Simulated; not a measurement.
Cl, doublet (a state made from the parent by changing its charge; the spin is typed, not shown lowest); HF/def2-TZVP.

Here is a job for the program.
Input:
```yaml
crystal:
  periodic: [false, false, false]
  atoms:
    - {symbol: Cl, position_ang: [0.00000000, 0.00000000, 0.00000000]}
basis:
  gaussian:
    orbitals: def2-TZVP
hamiltonian:
  xc: hf
magnetization: {spin_polarized: true, initial_magnetization: 1}
```

What the program printed (banner, timings and long lists left out):

```
Functional definition: HF
322 factors; their error is unknown
mean field evaluation 1: about -12502.6170 eV, gradient 5.9e0 eV
mean field evaluation 2: about -12502.8044 eV, gradient 2.0e0 eV
mean field evaluation 4: about -12502.8359 eV, gradient 1.7e-1 eV
mean field evaluation 8: about -12503.0009 eV, gradient 9.5e-5 eV
mean field evaluation 16: about -12502.9996 eV, gradient 1.0e-1 eV
mean field evaluation 32: about -12502.9995 eV, gradient 1.7e-1 eV
mean field -12503.00086315 eV, -459.4768068823 hartree, gradient 7.8e-6 eV, S^2 0.759776; 0 other end points of the search recorded, 0 dependent functions left out
reference -12503.00086315 eV, -459.4768068823 hartree; 9, 8 occupied and 28, 29 virtual orbitals, 322 factors
Total energy: -12503.00086315 eV, -459.4768068823 hartree
```
